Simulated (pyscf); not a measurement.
Concerted two-bond exchange: cyclic H₄O₂Si₂ (SMILES O1[SiH2]O[SiH2]1) + ammonia (NH₃) → H₂N–SiH₂–O–SiH₂–OH

Gas phase, singlet surface, charge 0. Bonds broken: Si1–O2, N9–H10. Bonds formed: Si1–N9, O2–H10. Optimised with ωB97X-D3(BJ)/def2-SVP in PySCF.

Transition state (Å):

```xyz
12

Si    -1.6216     0.9956    -0.0307
O      0.5769     0.3972    -0.0563
Si     0.0287    -0.9307    -0.8033
O     -1.6395    -0.5297    -0.6821
H     -3.0569     1.2281     0.3303
H     -1.1846     2.2126    -0.7515
H      0.2315    -2.2361    -0.1031
H      0.3955    -1.0925    -2.2382
N     -0.8978     1.1165     1.7325
H      0.0744     0.8146     1.3683
H     -0.9121     2.0520     2.1435
H     -1.2899     0.4506     2.4009
```

One imaginary mode, 286i cm⁻¹; descent along it reached the two sides named, in the forms told below.

```
bond    change  reactant side (Å)  saddle  product side
------  ------  -----------------  ------  ------------
Si1–O2  breaks              1.727   2.279           3.3
N9–H10  breaks              1.021   1.081         2.084
Si1–N9   forms              2.161   1.910         1.754
O2–H10   forms                2.6   1.567         0.975
```

Electronic energies relative to the separated reactants (eV):

```tsv
level	barrier	reaction energy	reverse barrier
ωB97X-D3(BJ)/def2-TZVP	0.33	-0.92	1.25
PBE/def2-TZVP	0.23	-0.85	1.08
r²SCAN/def2-TZVP	0.27	-0.93	1.20
B3LYP-D3(BJ)/def2-TZVP	0.30	-1.02	1.32
PBE0-D3(BJ)/def2-TZVP	0.24	-0.98	1.22
M06-2X/def2-TZVP	0.41	-1.00	1.41
ωB97M-D3(BJ)/def2-TZVP	0.33	-0.96	1.29
HF/def2-TZVP	0.96	-0.88	1.84
```

With ωB97M-D3(BJ)/def2-TZVP energies and thermal terms (ideal gas, 1 atm, RRHO with modes under 100 cm⁻¹ raised to 100, one conformer, R ln 2 for rigid chiral ones), in eV:

```tsv
T (K)	ΔH‡	ΔG‡	ΔH	ΔG
298	0.36	0.80	-0.90	-0.54
600	0.35	1.26	-0.86	-0.19
900	0.37	1.71	-0.81	+0.14
1200	0.40	2.16	-0.76	+0.45
```

On the reactant side the descent ends in an adduct with an N–Si contact, 0.57 eV under the separated species and 0.90 eV under the saddle at ωB97X-D3(BJ)/def2-TZVP. What is counted as formed (N–Si) is already present as a longer contact in the reactant adduct; forming that adduct is a step of its own. The ring of cyclic H₄O₂Si₂ is held by its four Si–O bonds; its two Si atoms merely sit close to each other across the ring. This is the saddle that the search found; another between the same sides may lie lower.
